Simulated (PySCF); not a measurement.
# HO2 (SMILES [O]O): UCCSD(T)/def2-TZVPPD

What is the vertical electron affinity of HO2 at UCCSD(T)/def2-TZVPPD? The job is set up through a Python script.

Program for the calculation: PySCF 2.14.0.

2 further runs of the same task are left out: 2 set aside as unsound or not needed.

## (1) Starting point

HO2: 3 atoms, total charge 0, spin state doublet. SMILES: `[O]O`. Geometry: relaxed at PBE0-D4/def2-TZVP.

Bond lengths: O1–O2 1.309 Å, O2–H3 0.975 Å. Angles: O1–O2–H3 105.8°.

## (2) The energy at UCCSD(T)/def2-TZVPPD

The input, input.xyz:

```xyz
3
HO2
O     -0.355150     0.941950    -0.088650
O     -0.244540    -0.359400    -0.172440
H      0.599690    -0.582550     0.261090
```

The input, calc.py:

```python
from pyscf import gto, cc

mol = gto.M(
    atom='input.xyz',
    verbose=4,
    basis='def2-tzvppd',
    spin=1,
    max_memory=1860,
)

myscf = mol.UHF()
myscf.conv_tol = 1e-10
myscf.kernel()
if not myscf.converged:
    myscf = myscf.newton().run(myscf.mo_coeff, myscf.mo_occ)

mycc = cc.CCSD(myscf, frozen=2)
mycc.kernel()
e_t = mycc.ccsd_t()
e_tot = mycc.e_tot + e_t
print('Final energy', e_tot)
```

Run with:

```console
OMP_NUM_THREADS=1 python calc.py
```

Output:

```text
PySCF version 2.14.0

[INPUT] num. atoms = 3
[INPUT] num. electrons = 17
[INPUT] charge = 0
[INPUT] spin (= nelec alpha-beta = 2S) = 1
[INPUT] symmetry False subgroup None
[INPUT] Mole.unit = angstrom
[INPUT] Symbol           X                Y                Z      unit          X                Y                Z       unit  Magmom
[INPUT]  1 O     -0.355150000000   0.941950000000  -0.088650000000 AA   -0.671136233139   1.780027523034  -0.167524220943 Bohr   0.0
[INPUT]  2 O     -0.244540000000  -0.359400000000  -0.172440000000 AA   -0.462113626501  -0.679167569169  -0.325864372920 Bohr   0.0
[INPUT]  3 H      0.599690000000  -0.582550000000   0.261090000000 AA    1.133249859640  -1.100859953865   0.493388593863 Bohr   0.0

nuclear repulsion = 32.5305569212017
number of shells = 35
number of NR pGTOs = 129
number of NR cGTOs = 97
basis = def2-tzvppd
ecp = {}

******** <class 'pyscf.scf.uhf.UHF'> ********
method = UHF
initial guess = minao
damping factor = 0
level_shift factor = 0
DIIS = <class 'pyscf.scf.diis.CDIIS'>
diis_start_cycle = 1
diis_space = 8
diis_damp = 0
SCF conv_tol = 1e-10
SCF conv_tol_grad = None
SCF max_cycles = 50
direct_scf = True
direct_scf_tol = 1e-13
number electrons alpha = 9  beta = 8
Set gradient conv threshold to 1e-05
init E= -150.175611353906
[... the frontier-level lines of each cycle are left out ...]

[... 63 lines left out ...]
cycle= 17 E= -150.246018649081  delta_E= -6.91e-12  |g|= 6.62e-07  |ddm|= 4.46e-06
Extra cycle  E= -150.246018649081  delta_E= -1.14e-13  |g|= 3.64e-07  |ddm|= 7.34e-07
converged SCF energy = -150.246018649081  <S^2> = 0.76309668  2S+1 = 2.0130541

******** <class 'pyscf.cc.uccsd.UCCSD'> ********
CC2 = 0
CCSD nocc = (np.int64(7), np.int64(6)), nmo = (95, 95)
frozen orbitals 2
max_cycle = 50
direct = 0
conv_tol = 1e-07
conv_tol_normt = 1e-06
diis_space = 6
diis_start_cycle = 0
diis_start_energy_diff = 1e+09
Init t2, MP2 energy = -0.442857770703905
Init E_corr(UCCSD) = -0.442857770704
cycle = 1  E_corr(UCCSD) = -0.441398241952478  dE = 0.00145952875  norm(t1,t2) = 0.0884661
cycle = 2  E_corr(UCCSD) = -0.454702524957508  dE = -0.013304283  norm(t1,t2) = 0.0294635
cycle = 3  E_corr(UCCSD) = -0.454997845641406  dE = -0.000295320684  norm(t1,t2) = 0.0255291
cycle = 4  E_corr(UCCSD) = -0.459280757699866  dE = -0.00428291206  norm(t1,t2) = 0.0177467
cycle = 5  E_corr(UCCSD) = -0.459444978519387  dE = -0.00016422082  norm(t1,t2) = 0.00637235
cycle = 6  E_corr(UCCSD) = -0.459132835100564  dE = 0.000312143419  norm(t1,t2) = 0.00185008
cycle = 7  E_corr(UCCSD) = -0.459211131471375  dE = -7.82963708e-05  norm(t1,t2) = 0.000580999
cycle = 8  E_corr(UCCSD) = -0.459222157777163  dE = -1.10263058e-05  norm(t1,t2) = 0.000188232
cycle = 9  E_corr(UCCSD) = -0.459214314267404  dE = 7.84350976e-06  norm(t1,t2) = 8.60461e-05
cycle = 10  E_corr(UCCSD) = -0.459213691434153  dE = 6.22833251e-07  norm(t1,t2) = 4.18807e-05
cycle = 11  E_corr(UCCSD) = -0.459213175295848  dE = 5.16138305e-07  norm(t1,t2) = 1.44794e-05
cycle = 12  E_corr(UCCSD) = -0.459213213826106  dE = -3.85302579e-08  norm(t1,t2) = 5.8556e-06
cycle = 13  E_corr(UCCSD) = -0.459213374850305  dE = -1.610242e-07  norm(t1,t2) = 2.4181e-06
cycle = 14  E_corr(UCCSD) = -0.459213361679205  dE = 1.31711003e-08  norm(t1,t2) = 1.2196e-06
cycle = 15  E_corr(UCCSD) = -0.459213340590709  dE = 2.10884962e-08  norm(t1,t2) = 5.28211e-07
UCCSD converged
E(UCCSD) = -150.705231989672  E_corr = -0.4592133405907088
UCCSD(T) correction = -0.0172195021695189
Final energy -150.72245149184155
```

Wall time 1.8 min (1 thread of Arm Neoverse V2, shared host); peak memory 3.7 GiB.

## (3) The singlet anion, same level

The input, calc.py:

```python
from pyscf import gto, cc

mol = gto.Mole()
mol.atom = '''
O     -0.671136     1.780028    -0.167524
O     -0.462114    -0.679168    -0.325864
H      1.133250    -1.100860     0.493389
'''
mol.max_memory = 1860
mol.unit = 'bohr'
mol.verbose = 4
mol.basis = 'def2-tzvppd'
mol.charge = -1
mol.build()

calc0 = mol.RHF()
calc0.conv_tol = 1e-10
calc0.kernel()
if not calc0.converged:
    calc0 = calc0.newton().run(calc0.mo_coeff, calc0.mo_occ)

mycc = cc.CCSD(calc0, frozen=2)
mycc.kernel()
e_t = mycc.ccsd_t()
e_final = mycc.e_tot + e_t
print('E = %.10f Eh' % e_final)
```

Run with:

```console
OMP_NUM_THREADS=1 python calc.py
```

Output:

```text
PySCF version 2.14.0

[INPUT] num. atoms = 3
[INPUT] num. electrons = 18
[INPUT] charge = -1
[INPUT] spin (= nelec alpha-beta = 2S) = 0
[INPUT] symmetry False subgroup None
[INPUT] Mole.unit = bohr
[INPUT] Symbol           X                Y                Z      unit          X                Y                Z       unit  Magmom
[INPUT]  1 O     -0.355149876628   0.941950252400  -0.088649883082 AA   -0.671136000000   1.780028000000  -0.167524000000 Bohr   0.0
[INPUT]  2 O     -0.244540197647  -0.359400227986  -0.172439802659 AA   -0.462114000000  -0.679168000000  -0.325864000000 Bohr   0.0
[INPUT]  3 H      0.599690074275  -0.582550024413   0.261090214919 AA    1.133250000000  -1.100860000000   0.493389000000 Bohr   0.0

nuclear repulsion = 32.5305469564564
number of shells = 35
number of NR pGTOs = 129
number of NR cGTOs = 97
basis = def2-tzvppd
ecp = {}

******** <class 'pyscf.scf.hf.RHF'> ********
method = RHF
initial guess = minao
damping factor = 0
level_shift factor = 0
DIIS = <class 'pyscf.scf.diis.CDIIS'>
diis_start_cycle = 1
diis_space = 8
diis_damp = 0
SCF conv_tol = 1e-10
SCF conv_tol_grad = None
SCF max_cycles = 50
direct_scf = True
direct_scf_tol = 1e-13
Set gradient conv threshold to 1e-05
Initial guess from minao.
init E= -150.175610026631
  HOMO = -0.272901817186614  LUMO = 0.0555975363661995  gap/eV = 8.93892
cycle= 1 E= -150.123031703364  delta_E= 0.0526  |g|= 0.613  |ddm|=  1.3
  HOMO = 0.074759147381248  LUMO = 0.221661090207491  gap/eV = 3.99741
cycle= 2 E= -150.176216496827  delta_E= -0.0532  |g|= 0.45  |ddm|= 0.89
  HOMO = -0.0583862454995871  LUMO = 0.227001755843734  gap/eV = 7.76580
cycle= 3 E= -150.210469187291  delta_E= -0.0343  |g|= 0.0465  |ddm|= 0.31
  HOMO = -0.0620994118593221  LUMO = 0.228894250635866  gap/eV = 7.91834
cycle= 4 E= -150.211095730363  delta_E= -0.000627  |g|= 0.0173  |ddm|= 0.0421
  HOMO = -0.064763086188185  LUMO = 0.229434641362924  gap/eV = 8.00553
cycle= 5 E= -150.211213341583  delta_E= -0.000118  |g|= 0.00808  |ddm|= 0.0196
  HOMO = -0.065996950076174  LUMO = 0.229516158109163  gap/eV = 8.04132
cycle= 6 E= -150.211235774436  delta_E= -2.24e-05  |g|= 0.00257  |ddm|= 0.00779
  HOMO = -0.0656443480338711  LUMO = 0.229603284007257  gap/eV = 8.03410
cycle= 7 E= -150.21123956398  delta_E= -3.79e-06  |g|= 0.000595  |ddm|= 0.00438
  HOMO = -0.0656334905426089  LUMO = 0.229644638597806  gap/eV = 8.03493
cycle= 8 E= -150.211239893382  delta_E= -3.29e-07  |g|= 0.000136  |ddm|= 0.0018
  HOMO = -0.0656319265476481  LUMO = 0.229651120797976  gap/eV = 8.03506
cycle= 9 E= -150.211239911323  delta_E= -1.79e-08  |g|= 4e-05  |ddm|= 0.000653
  HOMO = -0.0656289997672626  LUMO = 0.229651653236863  gap/eV = 8.03500
cycle= 10 E= -150.211239913051  delta_E= -1.73e-09  |g|= 1.34e-05  |ddm|= 0.000261
  HOMO = -0.0656277807779338  LUMO = 0.229651684071673  gap/eV = 8.03496
cycle= 11 E= -150.21123991323  delta_E= -1.79e-10  |g|= 3.55e-06  |ddm|= 7.98e-05
  HOMO = -0.0656284757974657  LUMO = 0.229651578294038  gap/eV = 8.03498
cycle= 12 E= -150.211239913243  delta_E= -1.29e-11  |g|= 1.26e-06  |ddm|= 1.31e-05
  HOMO = -0.0656282065148755  LUMO = 0.229651567647697  gap/eV = 8.03497
Extra cycle  E= -150.211239913242  delta_E= 4.55e-13  |g|= 7.44e-07  |ddm|= 4.16e-06
converged SCF energy = -150.211239913242

******** <class 'pyscf.cc.ccsd.CCSD'> ********
CC2 = 0
CCSD nocc = 7, nmo = 95
frozen orbitals 2
max_cycle = 50
direct = 0
conv_tol = 1e-07
conv_tol_normt = 1e-05
diis_space = 6
diis_start_cycle = 0
diis_start_energy_diff = 1e+09
Init t2, MP2 energy = -150.713529971303  E_corr(MP2) -0.502290058060338
Init E_corr(CCSD) = -0.502290058060604
cycle = 1  E_corr(CCSD) = -0.488257726493517  dE = 0.0140323316  norm(t1,t2) = 0.0680161
cycle = 2  E_corr(CCSD) = -0.50340268841327  dE = -0.0151449619  norm(t1,t2) = 0.0259628
cycle = 3  E_corr(CCSD) = -0.502544329312262  dE = 0.000858359101  norm(t1,t2) = 0.021622
cycle = 4  E_corr(CCSD) = -0.503645156005716  dE = -0.00110082669  norm(t1,t2) = 0.00753679
cycle = 5  E_corr(CCSD) = -0.504127367309281  dE = -0.000482211304  norm(t1,t2) = 0.00318189
cycle = 6  E_corr(CCSD) = -0.504123146773088  dE = 4.22053619e-06  norm(t1,t2) = 0.00140579
cycle = 7  E_corr(CCSD) = -0.503977114783839  dE = 0.000146031989  norm(t1,t2) = 0.000694778
cycle = 8  E_corr(CCSD) = -0.503958843537428  dE = 1.82712464e-05  norm(t1,t2) = 0.000303258
cycle = 9  E_corr(CCSD) = -0.503990525582698  dE = -3.16820453e-05  norm(t1,t2) = 0.000174703
cycle = 10  E_corr(CCSD) = -0.503982381577481  dE = 8.14400522e-06  norm(t1,t2) = 0.000116424
cycle = 11  E_corr(CCSD) = -0.503985169065332  dE = -2.78748785e-06  norm(t1,t2) = 5.10221e-05
cycle = 12  E_corr(CCSD) = -0.503986327692742  dE = -1.15862741e-06  norm(t1,t2) = 3.21594e-05
cycle = 13  E_corr(CCSD) = -0.503986264429401  dE = 6.32633409e-08  norm(t1,t2) = 1.71414e-05
cycle = 14  E_corr(CCSD) = -0.50398620415176  dE = 6.02776415e-08  norm(t1,t2) = 9.34675e-06
CCSD converged
E(CCSD) = -150.7152261173943  E_corr = -0.5039862041517598
CCSD(T) correction = -0.0196791722691401
E = -150.7349052897 Eh
```

Wall time 25 s (1 thread of Arm Neoverse V2, shared host); peak memory 0.58 GiB.

## (4) Summary of results

Level: UCCSD(T)/def2-TZVPPD, 2 core orbitals frozen.

| quantity | value |
| --- | --- |
| doublet HO2: total energy | -150.72245 Eh |
| doublet HO2: dipole moment (Hartree–Fock density) | 2.00 D |
| doublet HO2: HOMO energy (Hartree–Fock orbitals) (highest over α and β) | -13.12 eV |
| doublet HO2: LUMO energy (Hartree–Fock orbitals) (lowest over α and β) | 1.87 eV |
| doublet HO2: correlation energy (2 core orbitals frozen) | -476.4 mEh |
| doublet HO2: (T) correction | -17.22 mEh |
| doublet HO2: ⟨S²⟩ of the reference determinant | 0.763 |
| doublet HO2: T1 diagnostic | 0.032 |
| singlet anion: total energy | -150.73491 Eh |
| singlet anion: HOMO energy (Hartree–Fock orbitals) | -1.79 eV |
| singlet anion: LUMO energy (Hartree–Fock orbitals) | 6.25 eV |
| singlet anion: HOMO–LUMO gap (to an unbound level, set by the basis) | 8.03 eV |
| singlet anion: correlation energy (2 core orbitals frozen) | -523.7 mEh |
| singlet anion: (T) correction | -19.68 mEh |
| singlet anion: T1 diagnostic | 0.021 |
| vertical electron affinity (to the singlet anion) | 0.339 eV |

At fixed nuclei the extra electron is bound by 0.34 eV (32.7 kJ/mol). The triples (doublet HO2) make up 3.6 % of the correlation energy. The T1 diagnostic (singlet anion) of 0.021 is above the customary mark for such species, so a single reference may not serve. The triples (singlet anion) make up 3.8 % of the correlation energy.
